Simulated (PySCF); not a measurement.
C₃H₇P.
SMILES: `C=CPC`

Torsions of this conformer, `[CH2:1]=[CH:2][PH:3][CH3:4]`: C1–C2–P3–C4 118°.

The closed-shell ground state was solved at several levels (PySCF, density fitting, gas phase, non-relativistic). One conformer (not necessarily the lowest) at the PBE0-D3(BJ)/def2-SVP geometry, without solvent, vibrations or thermal averaging.

```csv
level,basis functions,total energy (Eh),HOMO (eV),LUMO (eV),gap (eV),dipole (D)
PBE0/cc-pVTZ,222,-459.6277,-6.57,-0.22,6.35,1.20
PBE0/cc-pVDZ,95,-459.5752,-6.47,0.01,6.48,1.18
PBE0/IGLO-III,219,-459.6298,-6.56,-0.32,6.24,1.11
PBE0/aug-cc-pVDZ,159,-459.5839,-6.59,-0.39,6.20,1.24
```

Task: Estimate the row for PBE0/pcSseg-0, a basis of 54 functions; the other rows only guide the guess.

Result: Total energy -458.9010 Eh, HOMO -6.58 eV, LUMO -0.02 eV, gap 6.56 eV, dipole 1.41 D.

Task: Over all these levels, which gives the widest orbital gap and which the narrowest?

Result: PBE0/pcSseg-0 has the widest, 6.56 eV, and PBE0/aug-cc-pVDZ the narrowest, 6.20 eV. From the narrowest to the widest the HOMO moves by +0.01 eV and the LUMO by +0.37 eV.

Task: How much does the basis alone move the frontier levels among the 5 PBE0 rows (the withheld one included)?

Result: The HOMO by 0.12 eV and the LUMO by 0.40 eV. By rising basis size (HOMO, LUMO in eV): pcSseg-0 -6.58, -0.02; cc-pVDZ -6.47, 0.01; aug-cc-pVDZ -6.59, -0.39; IGLO-III -6.56, -0.32; cc-pVTZ -6.57, -0.22.

Task: How far do the dipole and the HOMO energy spread over the levels?

Result: The dipole runs from 1.11 to 1.41 D (mean 1.23 D) and the HOMO from -6.59 to -6.47 eV.

Wall times with 11 atoms in the input: PBE0/pcSseg-0 NMR shielding, 3.1 s; PBE0/cc-pVDZ NMR shielding, 5.8 s; PBE0/aug-cc-pVDZ NMR shielding, 11 s; PBE0/IGLO-III NMR shielding, 17 s; PBE0/cc-pVTZ NMR shielding, 17 s. They ran on one thread of Intel Xeon Platinum 8375C. This isn't a like-for-like benchmark. The hosts were shared with other jobs, which can slow a run.
